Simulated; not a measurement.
Which isomer of BH5N2 gives these data?

These gas-phase data were calculated for one isomer of BH5N2 at B3LYP-D3(BJ)/def2-SVP (harmonic, unscaled wavenumbers; equilibrium rotational constants with average atomic masses):

- rotational constants: 53.31, 8.999, 7.699 GHz
- all wavenumbers above 1500 cm⁻¹: 3710, 3709, 3604, 3603, 2573, 1607, 1588

Candidates:

(1) `BNN`, a singlet
(2) `[BH2-]1N[NH2+]1`, a singlet
(3) `NBN`, a singlet

Problem. Assign the data to one candidate and say why.

Solution. Candidate (3). 4 modes lie between 3250 and 3800 cm⁻¹, one for each N–H bond, while (1) has 3, (2) has 3.

The same quantities for all candidates:

```
     rotational constants (GHz)               wavenumbers above 1500 cm⁻¹  E above the lowest, B3LYP-D3(BJ)/def2-SVP (kcal/mol)
(1)         49.05, 9.902, 8.616        3581, 3547, 3472, 2646, 2555, 1656                                                  59.3
(2)         22.51, 18.72, 12.46        3608, 3503, 3489, 2595, 2504, 1586                                                  76.8
(3)         53.31, 8.999, 7.699  3710, 3709, 3604, 3603, 2573, 1607, 1588                                                   0.0
```

Harmonic stretches to hydrogen usually lie a few per cent above observed fundamentals. Each candidate is one conformer. Programs: an electronic-structure code.

Run times: 6 timed runs behind this (inputs of 8 atoms) took 7.2 to 52 s of wall time each (median 29 s), on one thread of Arm Neoverse V2. Launch command: `dft run input.yaml --threads 1 --pin off --max-ram 2610MiB --events-out events.jsonl --progress --plain --runs-dir runs`. The hosts were shared, and the program was a development build.
